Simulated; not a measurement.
Program: an electronic-structure code.

input.yaml

```yaml
crystal:
  periodic: [false, false, false]
  atoms:
    - { symbol: S, position_ang: [-0.110411, -0.514112, -2.173853] }
    - { symbol: H, position_ang: [-0.895942, 0.573721, -2.451418] }
    - { symbol: H, position_ang: [1.018559, 0.221092, -2.42255] }
    - { symbol: Si, position_ang: [-0.00332, -0.05899, 1.400782] }
    - { symbol: H, position_ang: [-1.043926, -1.033043, 1.111377] }
    - { symbol: H, position_ang: [1.287795, -0.552859, 0.948239] }
    - { symbol: H, position_ang: [0.054103, 0.159179, 2.839848] }
    - { symbol: H, position_ang: [-0.306959, 1.204912, 0.747475] }
basis:
  gaussian: { orbitals: STO-3G }
hamiltonian:
  xc: revpbe
  dispersion: d4
md:
  timestep: 0.5
  n_steps: 25
  ensemble: nve
  temperature: 700.0
  initial_velocities: maxwell_boltzmann
  seed: 289916
  masses: [{ species: H, mass: 2.014 }]
  temperature_schedule: [{ n_steps: 10, end_temperature: 100.0 }]
scf:
  lower_state_search: "off"
```

Run as:

```bash
$ dft run input.yaml --threads 1 --pin off --max-ram 2048MiB --backend cpu --events-out ev --progress --plain --runs-dir out
```

Question: Does this input run?

Answer: The program refused the input.

```
Error: invalid value for `md.temperature_schedule`: only applies to ensemble: nvt_langevin, nvt_nose_hoover or npt_langevin, whose set-point it moves — drop it or switch ensemble
```

The revPBE-D4/STO-3G dynamics run behind this (8 atoms in its input) lasted 0.04 s of wall time on one thread of Intel Xeon 6975P-C (Granite Rapids). The host was shared, so the time is rough. The program was a development build.
